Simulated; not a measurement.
Cost and result for the atomization energy of C$_{3}$H$_{4}$O, SMILES `C#COC` (8 atoms, 7 bonds).

The species carries charge 0 and has multiplicity 1. The structure was optimised at the PBE0-D4/def2-TZVP level. Program: an electronic-structure code. Hardware: A = 2 threads of a server CPU on a shared host; B = 2 threads of an AMD EPYC 7R13 on a shared host and a share of an NVIDIA H100 80 GB. Times are those of one run each, without the atoms' runs, and a repeat can differ threefold. Electronic energies, without spin–orbit coupling; frozen cores. CCSD(T)/CBS extrapolates def2-TZVPP and def2-QZVPP, and its time is that of the two runs behind it. T1 = 0.012. B3LYP takes the VWN-RPA correlation (the form of Gaussian; ORCA's B3LYP/G). HSE06 is the plane-wave form, built on full-range PBE exchange.

CCSD(T)/CBS is a level of theory with its own doubt, some kJ/mol a heavy atom from the limit and from the frozen cores, so smaller differences don't rank the functionals.

```json
{"level": "LDA (SPW92)/def2-TZVPP [A]", "functions": "180", "wall time": "2.8 s"}
{"level": "B3LYP-D4/def2-TZVPP (with forces) [A]", "functions": "180", "wall time": "3.4 s"}
{"level": "PBE0-D4/def2-TZVPP [A]", "functions": "180", "wall time": "3.8 s"}
{"level": "HSE06-D4/def2-TZVPP [A]", "functions": "180", "wall time": "4 s"}
{"level": "r2SCANh-D4/def2-TZVPP [A]", "functions": "180", "wall time": "5.5 s"}
{"level": "PBE-D4/def2-TZVPP (with forces) [A]", "functions": "180", "wall time": "5.5 s"}
{"level": "CCSD(T)/def2-SVP [A]", "functions": "76", "wall time": "6.5 s"}
{"level": "r2SCAN-D4/def2-TZVPP (with forces) [A]", "functions": "180", "wall time": "8 s"}
{"level": "B2PLYP/def2-TZVPP [A]", "functions": "180", "wall time": "12 s"}
{"level": "ωB97X-V/def2-TZVPP [A]", "functions": "180", "wall time": "13 s"}
{"level": "CCSD(T)/def2-QZVPP [B]", "functions": "348", "wall time": "71 s"}
{"level": "CCSD(T)/def2-TZVPP [A]", "functions": "180", "wall time": "110 s"}
{"level": "CCSD(T)/CBS(def2)", "functions": "–", "wall time": "3 min"}
```

What atomization energy does each give, and how far from CCSD(T)/CBS? (Estimate.)

The program gave:
| level | atomization (kJ/mol) | difference from CCSD(T)/CBS | per bond |
| --- | --- | --- | --- |
| LDA (SPW92)/def2-TZVPP [A] | 3829.9 | 559.2 | 79.9 |
| B3LYP-D4/def2-TZVPP (with forces) [A] | 3284.9 | 14.2 | 2.0 |
| PBE0-D4/def2-TZVPP [A] | 3303.4 | 32.7 | 4.7 |
| HSE06-D4/def2-TZVPP [A] | 3306.8 | 36.1 | 5.1 |
| r2SCANh-D4/def2-TZVPP [A] | 3259.6 | -11.1 | -1.6 |
| PBE-D4/def2-TZVPP (with forces) [A] | 3397.0 | 126.3 | 18.0 |
| CCSD(T)/def2-SVP [A] | 3126.2 | -144.5 | -20.6 |
| r2SCAN-D4/def2-TZVPP (with forces) [A] | 3288.7 | 18.0 | 2.6 |
| B2PLYP/def2-TZVPP [A] | 3258.9 | -11.8 | -1.7 |
| ωB97X-V/def2-TZVPP [A] | 3274.5 | 3.8 | 0.5 |
| CCSD(T)/def2-QZVPP [B] | 3236.5 | -34.2 | -4.9 |
| CCSD(T)/def2-TZVPP [A] | 3187.3 | -83.4 | -11.9 |
| CCSD(T)/CBS(def2) | 3270.7 | 0.0 | 0.0 |

From BLYP to BHLYP (50 % exact exchange), in def2-TZVPP and without D4, the atomization energy moves by −142.5 kJ/mol: exact exchange takes away binding that semilocal exchange gives to molecules. At CCSD(T), def2-SVP lies −144.5 kJ/mol from the extrapolated value and def2-TZVPP −83.5 kJ/mol: correlation converges slowly with the basis, and small sets miss more of it in the bonded molecule than in its fragments. Leaving LDA and LC-ωPBE aside and taking each functional with its dispersion term where it has one, the values, not all of them listed here, spread over 248.0 kJ/mol, from BHLYP-D4 to PBE-D4. LDA lies +443.2 kJ/mol from PBE without D4, its usual overbinding.
